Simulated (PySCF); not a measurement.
PySCF input (M06-2X/def2-TZVPD):

```python
from pyscf import gto, scf, dft

mol = gto.M(
    atom='''
    O     0.02055575    1.37954633   -0.01097938
    C    -0.01134845    0.01890589    0.22432295
    H     0.91976598    1.70434922    0.11067332
    C    -1.34682762   -0.56808966   -0.05151891
    C     1.23987973   -0.74032850   -0.04973274
    H    -1.55796574   -0.61643837   -1.13244864
    H     1.46139415   -0.79556071   -1.12918124
    H    -2.13554147    0.03305249    0.40408140
    H     2.10665427   -0.27840017    0.43425102
    H    -1.41082895   -1.58326961    0.34158965
    H     1.16185374   -1.76302978    0.32044181
    ''',
    basis='def2-tzvpd',
    charge=0,
    spin=1,
    verbose=4,
)

mf = dft.UKS(mol, xc='m062x').density_fit(auxbasis='def2-universal-jkfit')
mf.grids.level = 4
mf.conv_tol = 1e-9
mf.max_cycle = 100
mf.max_memory = 1500
mf.kernel()
if not mf.converged:
    mf = mf.newton()
    mf.kernel(mf.make_rdm1())
for _ in range(2):
    mo, _, stable, _ = mf.stability(return_status=True)
    if stable:
        break
    mf.kernel(mf.make_rdm1(mo, mf.mo_occ))
mf.analyze()
```

End of the output:

```
Extra cycle  E= -193.685484047379  delta_E= -1.14e-13  |g|= 9.16e-06  |ddm|= 3.16e-05
converged SCF energy = -193.685484047379  <S^2> = 0.75454289  2S+1 = 2.0045377
uhf_internal: lowest eigs of H = [0.27275386 0.3503899  0.37200324]
<class 'pyscf.df.df_jk.DFUKS'> wavefunction is stable in the internal stability analysis
**** SCF Summaries ****
Total Energy =                        -193.685484047378964
Nuclear Repulsion Energy =             126.125899220825488
One-electron Energy =                 -511.421383200212063
Two-electron Energy =                  191.609999932007611
Two-electron Coulomb Energy =          219.002359769795277
DFT Exchange-Correlation Energy =      -27.392359837787680
HOMO-LUMO gap [eV] =                     5.779758132323860
**** MO energy ****
                             alpha | beta                alpha | beta
MO #1   energy= -19.6460925676298  | -19.6431671432399  occ= 1 | 1
MO #2   energy= -10.583571291466   | -10.5756115959977  occ= 1 | 1
MO #3   energy= -10.5353713410252  | -10.5356828668201  occ= 1 | 1
MO #4   energy= -10.5248308585578  | -10.5252344122332  occ= 1 | 1
MO #5   energy= -1.17174758217533  | -1.16005332793449  occ= 1 | 1
MO #6   energy= -0.873077167783194 | -0.858103678866513 occ= 1 | 1
MO #7   energy= -0.795944167252021 | -0.792268073582338 occ= 1 | 1
MO #8   energy= -0.672546954115202 | -0.660145056826128 occ= 1 | 1
MO #9   energy= -0.572242408492002 | -0.557865192335512 occ= 1 | 1
MO #10  energy= -0.527301383939397 | -0.518262777582407 occ= 1 | 1
MO #11  energy= -0.526398897267138 | -0.497758611758595 occ= 1 | 1
MO #12  energy= -0.461533271053362 | -0.453526808057006 occ= 1 | 1
MO #13  energy= -0.453729149358025 | -0.449899537099502 occ= 1 | 1
MO #14  energy= -0.445232169587222 | -0.438489540653879 occ= 1 | 1
MO #15  energy= -0.431920411621916 | -0.413802016490483 occ= 1 | 1
MO #16  energy= -0.406823006988098 | -0.39725821281789  occ= 1 | 1
MO #17  energy= -0.21381212617948  | -0.00140993071336837 occ= 1 | 0
MO #18  energy= 0.0125864131440174 | 0.0230304633825453 occ= 0 | 0
MO #19  energy= 0.0393600374362556 | 0.039840648669321  occ= 0 | 0
MO #20  energy= 0.0445356073422228 | 0.0439464420750235 occ= 0 | 0
MO #21  energy= 0.0652092746171201 | 0.0563687183347579 occ= 0 | 0
MO #22  energy= 0.0759589165282656 | 0.0778884078207193 occ= 0 | 0
MO #23  energy= 0.0860364280587746 | 0.0844415567633957 occ= 0 | 0
MO #24  energy= 0.0903530858323937 | 0.089761662694736  occ= 0 | 0
MO #25  energy= 0.116105061787277  | 0.110269622623617  occ= 0 | 0
MO #26  energy= 0.121326664504598  | 0.112608344374636  occ= 0 | 0
MO #27  energy= 0.124819298992482  | 0.125493305362169  occ= 0 | 0
MO #28  energy= 0.140991281250402  | 0.140046439649306  occ= 0 | 0
MO #29  energy= 0.154285255353025  | 0.152358560436518  occ= 0 | 0
MO #30  energy= 0.161618634255714  | 0.153756982696145  occ= 0 | 0
MO #31  energy= 0.174443729292597  | 0.168695656255458  occ= 0 | 0
MO #32  energy= 0.184858375327093  | 0.177164693005811  occ= 0 | 0
MO #33  energy= 0.19146462032169   | 0.191510057746877  occ= 0 | 0
MO #34  energy= 0.20865966674562   | 0.205157693054242  occ= 0 | 0
MO #35  energy= 0.211548500815331  | 0.208155424787966  occ= 0 | 0
MO #36  energy= 0.237540638996696  | 0.231498671082562  occ= 0 | 0
MO #37  energy= 0.252027062999145  | 0.253864978829976  occ= 0 | 0
MO #38  energy= 0.258218607786943  | 0.257516687478963  occ= 0 | 0
MO #39  energy= 0.262685294893095  | 0.259837061502918  occ= 0 | 0
MO #40  energy= 0.265425110189195  | 0.268520145752969  occ= 0 | 0
MO #41  energy= 0.269513964350579  | 0.269544669948232  occ= 0 | 0
MO #42  energy= 0.276993835866006  | 0.27383509819098   occ= 0 | 0
MO #43  energy= 0.285989990918405  | 0.280078306159602  occ= 0 | 0
MO #44  energy= 0.302914311838667  | 0.293179444235409  occ= 0 | 0
MO #45  energy= 0.305652649676012  | 0.299340274454955  occ= 0 | 0
MO #46  energy= 0.307983600323265  | 0.304584408155558  occ= 0 | 0
MO #47  energy= 0.316253727519896  | 0.314449319583033  occ= 0 | 0
MO #48  energy= 0.318490510215029  | 0.31825868527328   occ= 0 | 0
MO #49  energy= 0.320519523735857  | 0.319911576291142  occ= 0 | 0
MO #50  energy= 0.331506954466516  | 0.328464713600444  occ= 0 | 0
MO #51  energy= 0.337297791926724  | 0.336333206095772  occ= 0 | 0
MO #52  energy= 0.347346527873861  | 0.345187292441748  occ= 0 | 0
MO #53  energy= 0.356859786940916  | 0.355865612856965  occ= 0 | 0
MO #54  energy= 0.36049977805481   | 0.358895598757445  occ= 0 | 0
MO #55  energy= 0.378828040278262  | 0.366133094016185  occ= 0 | 0
MO #56  energy= 0.382487858039526  | 0.3796613359548    occ= 0 | 0
MO #57  energy= 0.38658066906861   | 0.381721384837346  occ= 0 | 0
MO #58  energy= 0.40420597628333   | 0.398108865750488  occ= 0 | 0
MO #59  energy= 0.412736436403251  | 0.40040101867857   occ= 0 | 0
MO #60  energy= 0.424906502863538  | 0.417975619518409  occ= 0 | 0
MO #61  energy= 0.431762822043079  | 0.423184242347496  occ= 0 | 0
MO #62  energy= 0.43999171281983   | 0.429025957973601  occ= 0 | 0
MO #63  energy= 0.442790494670986  | 0.434343616201752  occ= 0 | 0
MO #64  energy= 0.446312110344424  | 0.43495120436271   occ= 0 | 0
MO #65  energy= 0.466483672378441  | 0.454428335381172  occ= 0 | 0
MO #66  energy= 0.474650229879224  | 0.466692107801446  occ= 0 | 0
MO #67  energy= 0.484582017038326  | 0.480691200208323  occ= 0 | 0
MO #68  energy= 0.49999614795189   | 0.498784461996776  occ= 0 | 0
MO #69  energy= 0.515979549354891  | 0.50666767914612   occ= 0 | 0
MO #70  energy= 0.523567828572539  | 0.524623341923527  occ= 0 | 0
MO #71  energy= 0.540563542119527  | 0.528641090945287  occ= 0 | 0
MO #72  energy= 0.55884803161125   | 0.548475425494725  occ= 0 | 0
MO #73  energy= 0.577466104333132  | 0.570491631692658  occ= 0 | 0
MO #74  energy= 0.583222788444231  | 0.581441665605172  occ= 0 | 0
MO #75  energy= 0.599619050544887  | 0.594613991403029  occ= 0 | 0
MO #76  energy= 0.617540020790944  | 0.61604917964398   occ= 0 | 0
MO #77  energy= 0.634844673715811  | 0.628158092615729  occ= 0 | 0
MO #78  energy= 0.650333459169694  | 0.64446709746261   occ= 0 | 0
MO #79  energy= 0.66795237494008   | 0.669322939098217  occ= 0 | 0
MO #80  energy= 0.680674575498028  | 0.67724880780119   occ= 0 | 0
MO #81  energy= 0.696903494245251  | 0.691731192525806  occ= 0 | 0
MO #82  energy= 0.701648063953921  | 0.692868472177867  occ= 0 | 0
MO #83  energy= 0.720178973543349  | 0.714295545344507  occ= 0 | 0
MO #84  energy= 0.734996245323963  | 0.724274828418849  occ= 0 | 0
MO #85  energy= 0.73953093994707   | 0.738472828074804  occ= 0 | 0
MO #86  energy= 0.7411370958005    | 0.739515556675664  occ= 0 | 0
MO #87  energy= 0.755440599511998  | 0.745914844417257  occ= 0 | 0
MO #88  energy= 0.763807127987016  | 0.759384062301396  occ= 0 | 0
MO #89  energy= 0.770173471357175  | 0.764948404563572  occ= 0 | 0
MO #90  energy= 0.787567093854049  | 0.783964161967427  occ= 0 | 0
MO #91  energy= 0.805565554786319  | 0.79648296690506   occ= 0 | 0
MO #92  energy= 0.820088552744886  | 0.816171497584488  occ= 0 | 0
MO #93  energy= 0.852529133361781  | 0.848924666873216  occ= 0 | 0
MO #94  energy= 0.917106507743856  | 0.91710879512361   occ= 0 | 0
MO #95  energy= 0.943832114923894  | 0.939145325108221  occ= 0 | 0
MO #96  energy= 0.960531309282432  | 0.962731632166008  occ= 0 | 0
MO #97  energy= 0.967523401565914  | 0.966366296506205  occ= 0 | 0
MO #98  energy= 0.979029067508384  | 0.977294251616866  occ= 0 | 0
MO #99  energy= 1.02535912302445   | 1.0253691827622    occ= 0 | 0
MO #100 energy= 1.03830518211308   | 1.03637281954887   occ= 0 | 0
MO #101 energy= 1.05419360221889   | 1.05443790651675   occ= 0 | 0
MO #102 energy= 1.0873901723904    | 1.08553646038125   occ= 0 | 0
MO #103 energy= 1.15606987740907   | 1.15433648328572   occ= 0 | 0
MO #104 energy= 1.22387849276882   | 1.22039646854649   occ= 0 | 0
[...]
```

It need not be the lowest isomer of its formula.
